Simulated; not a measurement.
Input file:

```yaml
crystal:
  periodic: [false, false, false]
  atoms:
    - {symbol: B, position_ang: [0.000755, 0.007543, 0.867589]}
    - {symbol: N, position_ang: [-0.000078, -0.008600, -0.511020]}
    - {symbol: H, position_ang: [0.047886, -0.790240, -1.117056]}
    - {symbol: H, position_ang: [-0.054891, 0.828846, -1.087253]}
basis:
  gaussian: {orbitals: cc-pVDZ}
magnetization: {spin_polarized: true, initial_magnetization: 2}
correlation: {method: bccd, electrons: outside_noble_gas, diis_vectors: 4}
```

```sh
$ dft run in.yaml --threads 1 --pin off --events-out ev --progress --plain --max-ram 2393MiB
```

(1) Roughly how long does this take on 1 thread of Arm Neoverse V1, shared host, and how much host memory?

```
354 factors; integrals over basis functions are off by at most 1.3e-3 eV
mean field evaluation 1: about -2180.0304 eV, gradient 1.8e1 eV
mean field evaluation 2: about -2180.0309 eV, gradient 1.8e1 eV
mean field evaluation 4: about -2182.3622 eV, gradient 3.2e0 eV
mean field evaluation 8: about -2182.5471 eV, gradient 1.4e-1 eV
mean field evaluation 16: about -2182.3618 eV, gradient 3.2e0 eV
mean field evaluation 32: about -2180.3422 eV, gradient 8.5e0 eV
mean field evaluation 64: about -2176.9598 eV, gradient 4.7e0 eV
mean field -2182.54775872 eV, -80.2071507491 hartree, gradient 2.7e-6 eV, S^2 2.022249; 1 other end points of the search recorded, 0 dependent functions left out
determinant -2182.54775872 eV, -80.2071507491 hartree, with singles and doubles -2188.79212560 eV, -80.4366269993 hartree
determinant -2180.86698349 eV, -80.1453833984 hartree, with singles and doubles -2186.92767598 eV, -80.3681097396 hartree
2 core orbitals not correlated: weight in the atoms' cores, before any rotation towards them, 1.000 or more for the frozen orbitals, at most 0.000 for the correlated occupied ones
reference -2182.54775872 eV, -80.2071507491 hartree; 6, 4 occupied and 30, 32 virtual orbitals, 354 factors
second order -5.74483288 eV of doubles, -0.00000000 eV of singles
cycle   1  -6.23198165 eV  change    1.2e-2 eV  update   7.3e-3
cycle   2  -6.23359191 eV  change   -1.6e-3 eV  update   2.2e-3
cycle   3  -6.23380090 eV  change   -2.1e-4 eV  update   1.1e-3
cycle   4  -6.23350428 eV  change    3.0e-4 eV  update   6.0e-4
cycle   5  -6.23391752 eV  change   -4.1e-4 eV  update   2.5e-4
cycle   6  -6.23392318 eV  change   -5.7e-6 eV  update   8.2e-5
cycle   7  -6.23396272 eV  change   -4.0e-5 eV  update   3.2e-5
cycle   8  -6.23396277 eV  change   -5.2e-8 eV  update   1.2e-5
cycle   9  -6.23396564 eV  change   -2.9e-6 eV  update   4.5e-6
Total energy: -2188.78172437 eV, -80.4362447609 hartree
```

Results:

(1) 0.99 s wall and 0.14 GiB.
